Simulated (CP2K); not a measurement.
# r2SCAN/TZV2P-MOLOPT-SCAN-GTH (core potential) run of HNCO (isocyanic acid)

Aim: the energy change on altering one bond length of HNCO (isocyanic acid) at r2SCAN/TZV2P-MOLOPT-SCAN-GTH (core potential), from 2 runs. 

The results are computed with CP2K 2026.2.

3 further runs of the same task are left out: 1 that didn't finish, 2 set aside as unsound or not needed.

### 1 The system as given

The species is HNCO (4 atoms), meant as a singlet with charge 0. SMILES: `N=C=O`. The shape is that of a PBE0-D4/def2-TZVP optimisation.

Bond lengths: N1–C2 1.208 Å, C2–O3 1.161 Å, N1–H4 1.004 Å. Angles: N1–C2–O3 173.0°, C2–N1–H4 125.4°.

### 2 A single-point energy at r2SCAN/TZV2P-MOLOPT-SCAN-GTH (core potential)

The input, molecule.xyz:

```xyz
4

N      0.505000    -0.390800    -0.422600
C     -0.462300     0.160800     0.046400
O     -1.461800     0.645200     0.383400
H      1.419000    -0.415200    -0.007200
```

The input, run.inp:

```
&GLOBAL
  PROJECT_NAME run
  RUN_TYPE ENERGY
  PRINT_LEVEL MEDIUM
&END
&FORCE_EVAL
  METHOD QS
  &DFT
    BASIS_SET_FILE_NAME BASIS_MOLOPT_UZH
    POTENTIAL_FILE_NAME POTENTIAL_UZH
    &QS
      METHOD GPW
      EPS_DEFAULT 1.0E-10
    &END
    &MGRID
      CUTOFF 550
      REL_CUTOFF 50
      NGRIDS 4
    &END
    &POISSON
      PERIODIC NONE
      POISSON_SOLVER MULTIPOLE
    &END
    &SCF
      SCF_GUESS ATOMIC
      EPS_SCF 1.0E-06
      MAX_SCF 80
      ADDED_MOS 5
      &DIAGONALIZATION
        ALGORITHM STANDARD
      &END
      &MIXING
        METHOD PULAY_MIXING
        ALPHA 0.4
        NBUFFER 8
      &END
    &END
    &XC
      &XC_FUNCTIONAL
        &MGGA_X_R2SCAN
        &END
        &MGGA_C_R2SCAN
        &END
      &END
    &END
    &PRINT
      &MOMENTS
        PERIODIC F
        REFERENCE COM
        MAX_MOMENT 1
      &END
      &MO ON
        ENERGIES T
        OCCUPATION_NUMBERS T
        NDIGITS 6
        &EACH
          QS_SCF 0
        &END
        ADD_LAST NUMERIC
      &END
      &HIRSHFELD OFF
      &END
    &END
  &END
  &SUBSYS
    &CELL
      ABC 9.9 8.1 7.8
      PERIODIC NONE
    &END
    &TOPOLOGY
      COORD_FILE_NAME molecule.xyz
      COORD_FILE_FORMAT XYZ
      &CENTER_COORDINATES
      &END
    &END
    &KIND N
      BASIS_SET TZV2P-MOLOPT-SCAN-GTH-q5
      POTENTIAL GTH-SCAN-q5
    &END
    &KIND C
      BASIS_SET TZV2P-MOLOPT-SCAN-GTH-q4
      POTENTIAL GTH-SCAN-q4
    &END
    &KIND O
      BASIS_SET TZV2P-MOLOPT-SCAN-GTH-q6
      POTENTIAL GTH-SCAN-q6
    &END
    &KIND H
      BASIS_SET TZV2P-MOLOPT-SCAN-GTH-q1
      POTENTIAL GTH-SCAN-q1
    &END
  &END
&END
```

The run is started by

```
$ OMP_NUM_THREADS=1 cp2k.psmp -i run.inp -o run.out
```

What it wrote:

```text
CP2K| version string:                                       CP2K version 2026.2
[...]
 GLOBAL| Method name                                                        CP2K
[...]
 GLOBAL| Run type                                                         ENERGY
[...]
 DFT| Spin restricted Kohn-Sham (RKS) calculation                            RKS
 DFT| Multiplicity                                                             1
[...]
 DFT| Charge                                                                   0
[...]
 FUNCTIONAL| MGGA_X_R2SCAN:
[...]
 FUNCTIONAL| MGGA_C_R2SCAN:
[...]
 QS| Method:                                                                 GPW
[...]
 QS| Density cutoff [a.u.]:                                                275.0
[...]
 QS| Relative density cutoff [a.u.]:                                        25.0
[...]
                             - Atoms:                                          4
[...]
                             - Spherical basis functions:                    101
[...]
 Number of electrons:                                                         16
[...]
     1 NoMix/Diag. 0.40E+00    1.7     1.11190481       -31.9474300627 -3.19E+01
[...]
    18 Pulay/Diag. 0.40E+00    2.1     0.00000033       -32.2015648046 -6.96E-07
  *** SCF run converged in    18 steps ***
[...]
  Overlap energy of the core charge distribution:               0.00000308546058
  Self energy of the core charge distribution:                -81.89938679412677
  Core Hamiltonian energy:                                     23.76832862466068
  Hartree energy:                                              33.98280223984843
  Exchange-correlation energy:                                 -8.05331196044430
  Total energy:                                               -32.20156480460138
[...]
                     Mulliken Population Analysis
 #  Atom  Element  Kind  Atomic population                           Net charge
       1     N        1          5.172529                             -0.172529
       2     C        2          3.647123                              0.352877
       3     O        3          6.288550                             -0.288550
       4     H        4          0.891798                              0.108202
 # Total charge                             16.000000                  0.000000
[...]
  Dipole moment [Debye]
    X=  0.1999597E+01 Y= -0.2362126E+00 Z=  0.5992127E+00  Total=      2.1007715
 ENERGY| Total FORCE_EVAL ( QS ) energy [hartree]            -32.201564804601375
[...]
```

Wall time 37 s (1 thread of Arm Neoverse V1, shared host); peak memory 1.5 GiB.

### 3 The distorted shape at the same level

The input, molecule.xyz:

```xyz
4

N     -0.591815    -0.361520    -0.921087
C     -1.559115     0.190080    -0.452087
O     -2.558615     0.674480    -0.115087
H      1.419000    -0.415200    -0.007200
```

The input, qs.inp:

```
&FORCE_EVAL
  METHOD Quickstep
  &DFT
    BASIS_SET_FILE_NAME BASIS_MOLOPT_UZH
    POTENTIAL_FILE_NAME POTENTIAL_UZH
    ! Quickstep
    &QS
      METHOD GPW
      EPS_DEFAULT 1.0E-10
    &END
    ! plane-wave cutoff in Ry
    &MGRID
      CUTOFF 550
      REL_CUTOFF 50
      NGRIDS 4
    &END
    ! cluster boundary conditions
    &POISSON
      PERIODIC NONE
      POISSON_SOLVER MULTIPOLE
    &END
    ! SCF settings
    &SCF
      SCF_GUESS ATOMIC
      EPS_SCF 1.0E-06
      MAX_SCF 40
      &OT
        MINIMIZER CG
        PRECONDITIONER FULL_SINGLE_INVERSE
      &END
      &OUTER_SCF
        EPS_SCF 1.0E-06
        MAX_SCF 10
      &END
    &END
    ! functional
    &XC
      &XC_FUNCTIONAL
        &MGGA_X_R2SCAN
        &END
        &MGGA_C_R2SCAN
        &END
      &END
    &END
    &PRINT
      &MOMENTS
        PERIODIC F
        REFERENCE COM
        MAX_MOMENT 1
      &END
      &MO_CUBES
        NLUMO 3
        NHOMO -1
        WRITE_CUBE F
      &END
      &HIRSHFELD OFF
      &END
    &END
  &END
  ! structure
  &SUBSYS
    &CELL
      ABC 11 8.1 7.9
      PERIODIC NONE
    &END
    &TOPOLOGY
      COORD_FILE_NAME molecule.xyz
      COORD_FILE_FORMAT XYZ
      &CENTER_COORDINATES
      &END
    &END
    &KIND N
      BASIS_SET TZV2P-MOLOPT-SCAN-GTH-q5
      POTENTIAL GTH-SCAN-q5
    &END
    &KIND C
      BASIS_SET TZV2P-MOLOPT-SCAN-GTH-q4
      POTENTIAL GTH-SCAN-q4
    &END
    &KIND O
      BASIS_SET TZV2P-MOLOPT-SCAN-GTH-q6
      POTENTIAL GTH-SCAN-q6
    &END
    &KIND H
      BASIS_SET TZV2P-MOLOPT-SCAN-GTH-q1
      POTENTIAL GTH-SCAN-q1
    &END
  &END
&END
&GLOBAL
  PROJECT_NAME qs
  RUN_TYPE ENERGY
  PRINT_LEVEL MEDIUM
&END
```

The run is started by

```
$ OMP_NUM_THREADS=1 cp2k.psmp qs.inp > qs.out
```

What it wrote:

```text
CP2K| version string:                                       CP2K version 2026.2
[...]
 GLOBAL| Method name                                                        CP2K
[...]
 GLOBAL| Run type                                                         ENERGY
[...]
 DFT| Spin restricted Kohn-Sham (RKS) calculation                            RKS
 DFT| Multiplicity                                                             1
[...]
 DFT| Charge                                                                   0
[...]
 FUNCTIONAL| MGGA_X_R2SCAN:
[...]
 FUNCTIONAL| MGGA_C_R2SCAN:
[...]
 QS| Method:                                                                 GPW
[...]
 QS| Density cutoff [a.u.]:                                                275.0
[...]
 QS| Relative density cutoff [a.u.]:                                        25.0
[...]
                             - Atoms:                                          4
[...]
                             - Spherical basis functions:                    101
[...]
 Number of electrons:                                                         16
[...]
     1 OT CG       0.80E-01    2.0     0.25510973       -29.0581635416 -2.91E+01
[...]
     4 OT CG       0.72E-02    2.3     0.00000099       -32.0104114941  3.27E-13
  *** SCF run converged in     4 steps ***
[...]
  Overlap energy of the core charge distribution:               0.00000295163372
  Self energy of the core charge distribution:                -81.89938679412677
  Core Hamiltonian energy:                                     23.36559588535448
  Hartree energy:                                              34.36769016981886
  Exchange-correlation energy:                                 -7.84431370676955
  Total energy:                                               -32.01041149408925
[...]
                     Mulliken Population Analysis
 #  Atom  Element  Kind  Atomic population                           Net charge
       1     N        1          5.314129                             -0.314129
       2     C        2          3.664328                              0.335672
       3     O        3          6.254644                             -0.254644
       4     H        4          0.766898                              0.233102
 # Total charge                             16.000000                  0.000000
[...]
  Dipole moment [Debye]
    X=  0.2204811E+01 Y= -0.4590355E-01 Z=  0.1031185E+01  Total=      2.4344696
[...]
 HOMO - LUMO gap [eV] :    0.914472
 ENERGY| Total FORCE_EVAL ( QS ) energy [hartree]            -32.010411494089254
[...]
```

Run time: 5 min. Hardware: 1 thread of Arm Neoverse V1, shared host; peak memory 0.99 GiB.

### 4 Outcome

At r2SCAN/TZV2P-MOLOPT-SCAN-GTH (core potential):

```
                                                         quantity         value
                                        first shape: total energy  -32.20156 Eh
                                       first shape: dipole moment        2.10 D
                                         first shape: HOMO energy      -7.70 eV
                                         first shape: LUMO energy      -0.54 eV
                                       first shape: HOMO–LUMO gap       7.16 eV
                                    distorted shape: total energy  -32.01041 Eh
                                   distorted shape: dipole moment        2.43 D
                                     distorted shape: HOMO energy      -7.41 eV
                                     distorted shape: LUMO energy      -6.49 eV
                                   distorted shape: HOMO–LUMO gap       0.91 eV
energy change with the N1–H4 bond stretched from 1.004 to 2.209 Å      5.202 eV
```

**Reading.** One bond (distorted shape) is far stretched, which a spin-restricted single reference describes badly; a broken-symmetry solution may lie lower. With the N1–H4 bond stretched from 1.004 to 2.209 Å the energy rises by 5.20 eV (120 kcal/mol). The first shape isn't relaxed at this level, so the change isn't measured from a minimum. A restricted reference can't describe the breaking bond well at this length.
